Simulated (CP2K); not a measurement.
# C2F3N (trifluoromethylisocyanide) at AM1

What is the vertical electron affinity of C2F3N (trifluoromethylisocyanide) at AM1? 

The results are computed with CP2K 2026.2.

3 further runs of the same task are left out: 1 that didn't finish, 2 set aside as unsound or not needed.

## 1. Starting point

C2F3N: 6 atoms, total charge 0, spin state singlet. As SMILES, `[C-]#[N+]C(F)(F)F`. The coordinates come from a GFN2-xTB relaxation.

Bond lengths: C1–N2 1.164 Å, N2–C3 1.395 Å, C3–F4 1.331 Å, C3–F5 1.331 Å, C3–F6 1.332 Å. Angles: C1–N2–C3 179.9°, N2–C3–F4 111.1°, N2–C3–F5 111.0°, N2–C3–F6 111.0°, F4–C3–F5 107.9°, F4–C3–F6 107.9°, F5–C3–F6 107.9°.

## 2. Energy and gradient at AM1

File molecule.xyz:

```xyz
6

C      0.849940    -1.740110     0.908070
N      0.386580    -0.793730     0.413170
C     -0.167210     0.341740    -0.178730
F     -1.294560     0.045280    -0.820450
F      0.674440     0.879790    -1.058690
F     -0.449190     1.267030     0.736630
```

File run.inp:

```
&FORCE_EVAL
  METHOD QUICKSTEP
  &DFT
    ! Quickstep
    &QS
      METHOD AM1
      EPS_DEFAULT 1.0E-10
      &SE
        &COULOMB
          CUTOFF [angstrom] 50
          RC_RANGE [angstrom] 0
        &END COULOMB
        &EXCHANGE
          CUTOFF [angstrom] 50
          RC_RANGE [angstrom] 0
        &END EXCHANGE
      &END SE
    &END QS
    ! isolated system
    &POISSON
      PERIODIC NONE
      POISSON_SOLVER ANALYTIC
    &END POISSON
    &SCF
      SCF_GUESS ATOMIC
      EPS_SCF 1.0E-06
      MAX_SCF 30
      &OT
        MINIMIZER DIIS
        PRECONDITIONER FULL_ALL
      &END OT
      &OUTER_SCF
        EPS_SCF 1.0E-06
        MAX_SCF 10
      &END OUTER_SCF
    &END SCF
    &PRINT
      &MOMENTS
        PERIODIC F
        REFERENCE COM
        MAX_MOMENT 1
      &END MOMENTS
      &MO_CUBES
        NLUMO 1
        NHOMO -1
        WRITE_CUBE F
      &END MO_CUBES
      &HIRSHFELD OFF
      &END HIRSHFELD
    &END PRINT
  &END DFT
  ! structure
  &SUBSYS
    ! box in angstrom
    &CELL
      ABC 10.1 11 10
      PERIODIC NONE
    &END CELL
    &TOPOLOGY
      COORD_FILE_NAME molecule.xyz
      COORD_FILE_FORMAT XYZ
      &CENTER_COORDINATES
      &END CENTER_COORDINATES
    &END TOPOLOGY
  &END SUBSYS
  ! extra output
  &PRINT
    &FORCES ON
    &END FORCES
  &END PRINT
&END FORCE_EVAL

&GLOBAL
  PROJECT_NAME run
  RUN_TYPE ENERGY_FORCE
  PRINT_LEVEL MEDIUM
&END GLOBAL
```

Started as:

```bash
$ OMP_NUM_THREADS=1 cp2k.psmp -i run.inp > run.out 2>&1
```

The program printed:

```text
CP2K| version string:                                       CP2K version 2026.2
[...]
 GLOBAL| Method name                                                        CP2K
[...]
 GLOBAL| Run type                                                   ENERGY_FORCE
[...]
                             - Atoms:                                          6
[...]
                             - Spherical basis functions:                     24
[...]
 Number of electrons:                                                         34
[...]
     1 OT DIIS     0.15E+00    0.0     0.41234258       -63.8571697288 -6.39E+01
[...]
     5 OT DIIS     0.15E+00    0.0     0.00000070       -70.4318817437 -6.15E-10
  *** SCF run converged in     5 steps ***
  Core-core repulsion energy [eV]:                           3083.98571975765117
  Core Hamiltonian energy [eV]:                             -3188.28567373946271
  Two-electron integral energy [eV]:                        -3624.49803177315016
  Electronic energy [eV]:                                   -5000.53468962603711
  Total energy [eV]:                                        -1916.54896986838639
  Atomic reference energy [eV]:                              1913.08964935603422
  Heat of formation [kcal/mol]:                               -79.77383246143164
[...]
 SE_DIPOLE| Moment [Debye]          0.09045474      -0.18075617       0.09772656
 SE_DIPOLE| Derivative [a.u.]       0.00000000       0.00000000       0.00000000
 *** WARNING in qs_scf_post_se.F:140 :: Printing of MO cube files not ***
 *** implemented for Semi-Empirical method.                           ***
 ENERGY| Total FORCE_EVAL ( QS ) energy [hartree]            -70.431881743781148
 FORCES| Atomic forces [hartree/bohr]
 FORCES|   Atom     x               y               z               |f|
 FORCES|      1  2.41135714E-02 -4.93568731E-02  2.57667200E-02   6.06752759E-02
 FORCES|      2  3.68715192E-03 -7.74165234E-03  3.94247526E-03   9.43776358E-03
 FORCES|      3  1.28175895E-02 -2.49598379E-02  1.39447897E-02   3.13327507E-02
 FORCES|      4 -5.51778057E-02 -2.80744513E-03 -3.39174360E-02   6.48295030E-02
 FORCES|      5  3.18797134E-02  3.41335353E-02 -4.40388053E-02   6.41936970E-02
 FORCES|      6 -1.73202205E-02  5.07322732E-02  3.43022564E-02   6.36427402E-02
 FORCES| Sum     0.00000000E+00 -2.88657986E-15  1.11022302E-16
 FORCES| Total atomic force                                       2.88871412E-15
[...]
```

Wall time 2.2 s (1 thread of Intel Xeon Platinum 8259CL at 2.50GHz (Skylake/Cascade Lake), shared host); peak memory 0.19 GiB.

## 3. The doublet anion at the same level

molecule.xyz is that of step 2.

File molecule.inp:

```
&GLOBAL
   PROJECT molecule
   RUN_TYPE ENERGY_FORCE
   PRINT_LEVEL MEDIUM
&END GLOBAL
&FORCE_EVAL
   METHOD QS
   &DFT
      CHARGE -1
      MULTIPLICITY 2
      SPIN_POLARIZED T
      &QS
         METHOD AM1
         EPS_DEFAULT 1.0E-10
         &SE
            &COULOMB
               CUTOFF [angstrom] 50
               RC_RANGE [angstrom] 0
            &END COULOMB
            &EXCHANGE
               CUTOFF [angstrom] 50
               RC_RANGE [angstrom] 0
            &END EXCHANGE
         &END SE
      &END QS
      &POISSON
         PERIODIC NONE
         POISSON_SOLVER ANALYTIC
      &END POISSON
      &SCF
         SCF_GUESS ATOMIC
         EPS_SCF 1.0E-06
         MAX_SCF 80
         ADDED_MOS 4
         &DIAGONALIZATION
            ALGORITHM STANDARD
         &END DIAGONALIZATION
         &MIXING
            METHOD DIRECT_P_MIXING
            ALPHA 0.4
         &END MIXING
      &END SCF
      &PRINT
         &MOMENTS
            PERIODIC F
            REFERENCE COM
            MAX_MOMENT 1
         &END MOMENTS
         &MO ON
            ENERGIES T
            OCCUPATION_NUMBERS T
            NDIGITS 6
            &EACH
               QS_SCF 0
            &END EACH
            ADD_LAST NUMERIC
         &END MO
         &HIRSHFELD OFF
         &END HIRSHFELD
      &END PRINT
   &END DFT
   &SUBSYS
      &CELL
         ABC [angstrom] 10.1 11 10
         PERIODIC NONE
      &END CELL
      &TOPOLOGY
         COORD_FILE_NAME molecule.xyz
         COORD_FILE_FORMAT XYZ
         &CENTER_COORDINATES
         &END CENTER_COORDINATES
      &END TOPOLOGY
   &END SUBSYS
   &PRINT
      &FORCES ON
      &END FORCES
   &END PRINT
&END FORCE_EVAL
```

Started as:

```bash
$ OMP_NUM_THREADS=1 cp2k.psmp -i molecule.inp > molecule.out 2>&1
```

The program printed:

```text
CP2K| version string:                                       CP2K version 2026.2
[...]
 GLOBAL| Method name                                                        CP2K
[...]
 GLOBAL| Run type                                                   ENERGY_FORCE
[...]
                             - Atoms:                                          6
[...]
                             - Spherical basis functions:                     24
[...]
 Number of electrons:                                                         18
[...]
     1 P_Mix/Diag. 0.40E+00    0.0     0.38497401       -64.1938035013 -6.42E+01
[...]
    22 DIIS/Diag.  0.13E-06    0.0     0.00000079       -70.4324378827 -8.23E-12
  *** SCF run converged in    22 steps ***
  Core-core repulsion energy [eV]:                           3083.98571975765117
  Core Hamiltonian energy [eV]:                             -3243.27512661000719
  Two-electron integral energy [eV]:                        -3514.54939265413759
  Electronic energy [eV]:                                   -5000.54982293707599
  Total energy [eV]:                                        -1916.56410317942505
  Atomic reference energy [eV]:                              1913.08964935603422
  Heat of formation [kcal/mol]:                               -80.12281493214060
[...]
 SE_DIPOLE| Moment [Debye]          1.76427431      -3.60894470       1.88613991
 SE_DIPOLE| Derivative [a.u.]       0.00000000       0.00000000       0.00000000
 ENERGY| Total FORCE_EVAL ( QS ) energy [hartree]            -70.432437882709209
 FORCES| Atomic forces [hartree/bohr]
 FORCES|   Atom     x               y               z               |f|
 FORCES|      1  1.89435949E-02 -3.86436919E-02  2.02297895E-02   4.75545907E-02
 FORCES|      2  4.71713182E-02 -9.71599828E-02  5.04445257E-02   1.19205057E-01
 FORCES|      3  2.46100915E-03 -3.67111023E-03  2.86110024E-03   5.26493219E-03
 FORCES|      4 -7.49000759E-02  8.73183931E-03 -4.87548171E-02   8.97958718E-02
 FORCES|      5  3.39973513E-02  5.49252024E-02 -6.15305355E-02   8.92110114E-02
 FORCES|      6 -2.76731977E-02  7.58177432E-02  3.67499372E-02   8.86831097E-02
 FORCES| Sum    -1.33226763E-15  1.11022302E-16 -1.33226763E-15
 FORCES| Total atomic force                                       1.88737914E-15
[...]
```

It took 1.6 s on 1 thread of Intel Xeon Platinum 8259CL at 2.50GHz (Skylake/Cascade Lake), shared host; peak memory 0.18 GiB.

## 4. What came out

At AM1:

```
                                                quantity           value
                             singlet C2F3N: total energy    -70.43188 Eh
                            singlet C2F3N: dipole moment          0.22 D
singlet C2F3N: heat of formation at this unrelaxed shape  -79.8 kcal/mol
                 singlet C2F3N: largest force on an atom      3.334 eV/Å
                             doublet anion: total energy    -70.43244 Eh
       doublet anion: HOMO energy (highest over α and β)        -0.72 eV
        doublet anion: LUMO energy (lowest over α and β)         7.96 eV
doublet anion: heat of formation at this unrelaxed shape  -80.1 kcal/mol
                 doublet anion: largest force on an atom      6.130 eV/Å
       vertical electron affinity (to the doublet anion)        0.015 eV
```

What this shows: At fixed nuclei the extra electron is bound by 0.02 eV (1.5 kJ/mol). The largest force (singlet C2F3N) is 3.33 eV/Å: the shape isn't a stationary point for this species at this level. A minimal valence basis can't be trusted even for the sign of an electron affinity.
